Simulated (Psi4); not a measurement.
# C4H10S (diethyl sulfide) at TPSS/6-31G(d) (spherical functions)

What is the energy change on altering one bond length of C4H10S (diethyl sulfide) at TPSS/6-31G* (spherical functions)? 

The calculation is run with Psi4 1.11.

2 further runs of the same task are left out: 2 set aside as unsound or not needed.

## Step 1: The system as given

The species is C4H10S (15 atoms), meant as a singlet with charge 0. SMILES: `CCSCC`. The shape is that of a PBE0-D4/def2-TZVP optimisation. This is one conformer, not always the lowest.

Bond lengths: C1–C2 1.515 Å, C2–S3 1.806 Å, S3–C4 1.806 Å, C4–C5 1.515 Å, C1–H6 1.092 Å, C1–H7 1.094 Å, C1–H8 1.092 Å, C2–H9 1.093 Å, C2–H10 1.093 Å, C4–H11 1.093 Å, C4–H12 1.093 Å, C5–H13 1.092 Å, C5–H14 1.092 Å, C5–H15 1.094 Å. Some angles: C1–C2–S3 114.8°, C2–S3–C4 102.2°, S3–C4–C5 114.8°, C1–C2–H9 110.6°, C1–C2–H10 111.2°, S3–C2–H9 103.6°, S3–C2–H10 109.5°, C2–C1–H6 110.9°, C2–C1–H7 110.4°, C2–C1–H8 111.6°.

## Step 2: Energy and forces at TPSS/6-31G(d) (spherical functions)

The input, job.json:

```json
{
 "schema_name": "qcschema_input",
 "schema_version": 1,
 "molecule": {
  "schema_name": "qcschema_molecule",
  "schema_version": 2,
  "symbols": ["C", "C", "S", "C", "C", "H", "H", "H", "H", "H", "H", "H", "H", "H", "H"],
  "geometry": [-3.72937451, 0.14588686, -0.42556632, -1.71832797, -1.47606508, -1.66088029, 0.44370769, -2.97990913, 0.51003708, 1.97778736, -0.30254515, 1.96890565, 3.49996176, 1.33414664, 0.17876809, -4.80557353, -0.94354025, 0.95657936, -5.03952163, 0.87853368, -1.8464514, -2.904887, 1.7691616, 0.54688674, -2.58079897, -3.06211221, -2.66432486, -0.65044373, -0.40232269, -3.06513577, 0.58033489, 0.81598374, 2.99937331, 3.20724318, -1.16161465, 3.3892238, 4.9093195, 0.21127138, -0.82543237, 2.29488341, 2.24688436, -1.22662123, 4.47468249, 2.83024282, 1.22000719],
  "molecular_charge": 0,
  "molecular_multiplicity": 1,
  "fix_symmetry": "c1"
 },
 "driver": "gradient",
 "model": {
  "method": "tpss",
  "basis": "6-31G*"
 },
 "keywords": {
  "puream": true,
  "e_convergence": 1e-09,
  "d_convergence": 1e-08,
  "scf_type": "pk",
  "dft_radial_points": 99,
  "dft_spherical_points": 590,
  "scf_properties": ["LOWDIN_CHARGES", "QUADRUPOLE", "MULLIKEN_CHARGES"]
 }
}
```

On the command line:

```
$ psi4 --qcschema job.json -n 1 --memory 1600MB
```

stdout, cut to the lines that bear on the results:

```text
[...]
  Running in c1 symmetry.
[...]
  Nuclear repulsion =  240.363205614382622
[...]
  Multiplicity = 1
[...]
  Nalpha       = 25
  Nbeta        = 25
[...]
    Number of basis functions: 94
[...]
   @RKS iter   1:  -556.16347646992665   -1.38170e-01   1.02542e-02 DIIS/ADIIS
[...]
   @RKS iter  12:  -556.66874625907485   -2.50111e-12   2.17150e-09 DIIS
[...]
  @RKS Final Energy:  -556.66874625907485
   => Energetics <=
    Nuclear Repulsion Energy =            240.3632056143826219
    One-Electron Energy =               -1239.0050789759584404
    Two-Electron Energy =                 493.2472328522243288
    DFT Exchange-Correlation Energy =     -51.2741057497234110
    Empirical Dispersion Energy =           0.0000000000000000
    VV10 Nonlocal Energy =                  0.0000000000000000
    Total Energy =                       -556.6687462590748510
[...]
 Multipole Moments:
 ------------------------------------------------------------------------------------
     Multipole            Electronic (a.u.)      Nuclear  (a.u.)        Total (a.u.)
 ------------------------------------------------------------------------------------
 L = 1.  Multiply by 2.5417464519 to convert [e a0] to [Debye]
 Dipole X            :          0.9207709           -1.0241502           -0.1033793
 Dipole Y            :         -6.1332498            6.8213404            0.6880906
 Dipole Z            :          1.0443191           -1.1615518           -0.1172326
 Magnitude           :                                                    0.7056199
 L = 2.  Multiply by 1.3450342976 to convert [e a0^2] to [Debye ang]
 Quadrupole XX       :       -353.1602549          324.4154754          -28.7447795
 Quadrupole XY       :        -39.3448628           40.0858018            0.7409390
[...]
  Mulliken Charges: (a.u.)
   Center  Symbol    Alpha    Beta     Spin     Total
       1     C     3.23099  3.23099  0.00000 -0.46199
       2     C     3.21863  3.21863  0.00000 -0.43725
       3     S     7.96004  7.96004  0.00000  0.07992
       4     C     3.21862  3.21862  0.00000 -0.43724
       5     C     3.23098  3.23098  0.00000 -0.46195
       6     H     0.41354  0.41354  0.00000  0.17293
       7     H     0.42109  0.42109  0.00000  0.15782
       8     H     0.42058  0.42058  0.00000  0.15884
       9     H     0.40559  0.40559  0.00000  0.18883
      10     H     0.40957  0.40957  0.00000  0.18087
      11     H     0.40957  0.40957  0.00000  0.18085
[...]
  -Total Gradient:
     Atom            X                  Y                   Z
    ------   -----------------  -----------------  -----------------
       1        0.004547786334    -0.003122807424    -0.002342729438
       2        0.001587997919     0.000019066684     0.008173182413
       3       -0.002568702592     0.016950560625    -0.002905432704
       4       -0.001114216006    -0.003045485616    -0.007715209636
       5       -0.003598961597    -0.003397485285     0.003461364356
       6        0.002278793935     0.001951666414    -0.002526821160
       7        0.002708633004    -0.001495406096     0.002883711057
       8       -0.001472123370    -0.003299311757    -0.001923451824
       9        0.001929628353     0.002473663067     0.001962588346
      10       -0.001586504694    -0.002376469113     0.003050157502
      11        0.002304730952    -0.002651127027    -0.002164482400
      12       -0.002417035507     0.001026837612    -0.002539870082
[...]
```

It took 63 s on 1 thread of Intel Xeon 6975P-C (Granite Rapids), shared host; peak memory 0.91 GiB.

## Step 3: The distorted shape at the same level

The input, calc.in:

```
memory 1600 MB

molecule geom {
  0 1
  C
  C 1 R2
  S 2 R3 1 A3
  C 3 R4 2 A4 1 D4
  C 4 R5 3 A5 2 D5
  H 1 R6 2 A6 3 D6
  H 1 R7 6 A7 2 D7
  H 1 R8 6 A8 7 D8
  H 2 R9 3 A9 4 D9
  H 2 R10 9 A10 3 D10
  H 4 R11 5 A11 3 D11
  H 4 R12 11 A12 5 D12
  H 5 R13 4 A13 11 D13
  H 5 R14 13 A14 4 D14
  H 5 R15 13 A15 14 D15

  R2 = 1.9701
  R3 = 1.806102
  A3 = 114.83617
  R4 = 1.806191
  A4 = 102.17823
  D4 = -63.08021
  R5 = 1.515367
  A5 = 114.83741
  D5 = -63.10007
  R6 = 1.091617
  A6 = 110.87137
  D6 = -55.68497
  R7 = 1.093769
  A7 = 108.48785
  D7 = 121.44744
  R8 = 1.092269
  A8 = 107.94214
  D8 = 116.03256
  R9 = 1.093017
  A9 = 103.60212
  D9 = 176.24332
  R10 = 1.09288
  A10 = 106.54748
  D10 = 115.49316
  R11 = 1.092958
  A11 = 111.22415
  D11 = -125.06602
  R12 = 1.093089
  A12 = 106.5518
  D12 = 120.55789
  R13 = 1.09164
  A13 = 110.87672
  D13 = 179.22001
  R14 = 1.092264
  A14 = 107.94615
  D14 = -122.51819
  R15 = 1.093819
  A15 = 108.48312
  D15 = -116.02738
  symmetry c1
  no_reorient
  no_com
}

set basis 6-31G*
set puream true
set e_convergence 1e-09
set d_convergence 1e-08
set scf_type pk
set dft_radial_points 99
set dft_spherical_points 590

E, wfn = gradient("tpss", return_wfn=True)
oeprop(wfn, "MAYER_INDICES", "MULLIKEN_CHARGES", "LOWDIN_CHARGES")
print_variables()
```

On the command line:

```
$ psi4 calc.in calc.out -n 1
```

calc.out, cut to the lines that bear on the results:

```text
[...]
  Running in c1 symmetry.
[...]
  Nuclear repulsion =  231.644753483969964
[...]
  Multiplicity = 1
[...]
  Nalpha       = 25
  Nbeta        = 25
[...]
    Number of basis functions: 94
[...]
   @RKS iter   1:  -556.16919606401700   -4.64875e-01   9.66306e-03 DIIS/ADIIS
[...]
   @RKS iter  12:  -556.62302461702018   -1.73941e-11   7.62775e-09 DIIS
[...]
  @RKS Final Energy:  -556.62302461702018
   => Energetics <=
    Nuclear Repulsion Energy =            231.6447534839699642
    One-Electron Energy =               -1221.6232903210061522
    Two-Electron Energy =                 484.5004080177724290
    DFT Exchange-Correlation Energy =     -51.1448957977563978
    Empirical Dispersion Energy =           0.0000000000000000
    VV10 Nonlocal Energy =                  0.0000000000000000
    Total Energy =                       -556.6230246170201781
[...]
  -Total Gradient:
     Atom            X                  Y                   Z
    ------   -----------------  -----------------  -----------------
       1        0.000120050817    -0.003917271211    -0.051102493563
       2       -0.001046718327     0.003719102621     0.053926479921
       3       -0.011306287353    -0.001576369033     0.000942067342
       4        0.003265278755     0.007266994763     0.003022832224
       5        0.005083986739    -0.002948561941    -0.001994593960
       6       -0.004596813130     0.002912428599    -0.009145700992
       7       -0.000830907504    -0.004650893945    -0.007828560596
       8        0.005021168675     0.002633014061    -0.008628879096
       9       -0.004528439471    -0.002421837400     0.009547007339
      10        0.004667600471    -0.002470484257     0.010107721462
      11       -0.000738424016    -0.000654824568     0.003877272842
      12        0.000829267845     0.003626982893    -0.001472630477
[...]
```

Wall time 65 s (1 thread of Intel Xeon 6975P-C (Granite Rapids), shared host); peak memory 0.96 GiB.

## Step 4: What came out

Level: TPSS/6-31G* (spherical functions).

| quantity | value |
| --- | --- |
| first shape: total energy | -556.66875 Eh |
| first shape: dipole moment | 1.79 D |
| first shape: HOMO energy | -4.95 eV |
| first shape: LUMO energy | 0.91 eV |
| first shape: HOMO–LUMO gap | 5.86 eV |
| first shape: largest force on an atom | 0.894 eV/Å |
| distorted shape: total energy | -556.62302 Eh |
| distorted shape: dipole moment | 1.68 D |
| distorted shape: HOMO energy | -4.95 eV |
| distorted shape: LUMO energy | 0.16 eV |
| distorted shape: HOMO–LUMO gap | 5.11 eV |
| distorted shape: largest force on an atom | 2.780 eV/Å |
| energy change with the C1–C2 bond stretched from 1.515 to 1.970 Å | 1.244 eV |

**Reading.** With the C1–C2 bond stretched from 1.515 to 1.970 Å the energy rises by 1.24 eV (120 kJ/mol). The first shape isn't relaxed at this level, so the change isn't measured from a minimum. The largest force (first shape) is 0.89 eV/Å: the shape isn't a stationary point for this species at this level.
